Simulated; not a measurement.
An input meant for the cluster LiF2⁻ (charge -1, singlet; atoms displaced at random, 0.03 Å in each coordinate).

```yaml
crystal:
  periodic: [true, true, true]
  atoms:
    - {symbol: Li, position_ang: [0.018197, 0.018837, -0.016198]}
    - {symbol: F, position_ang: [-0.846532, 0.945407, -1.097667]}
    - {symbol: F, position_ang: [0.827501, -0.971032, 1.110996]}
basis:
  gaussian: {orbitals: "6-31++G**"}
total_charge: -1
hamiltonian: {xc: {name: wB97}}
output: {forces: true}
```

```sh
$ dft run in.yaml --threads 4 --pin off --events-out ev --progress --plain --max-ram 3916MiB
```

Shortened log:

```
Error: YAML parse error: error: line 2 column 3: crystal: missing field `lattice` (a structure is typed as `lattice` and `atoms`, a molecule's as `atoms` in Å alone, or read from a run's directory, `checkpoint`)
 --> <input>:2:3
1 | crystal:
2 |   periodic: [true, true, true]
3 |   atoms:
4 |     - {symbol: Li, position_ang: [0.018197, 0.018837, -0.016198]}
```

Q: Something in this input is off. What?

A: The species is marked periodic without a cell. The program refused the input.

Timing: the run behind this (3 atoms in its input) lasted 0.05 s of wall time on 4 threads of Arm Neoverse V2. The host was shared with other jobs. The program was a development build.
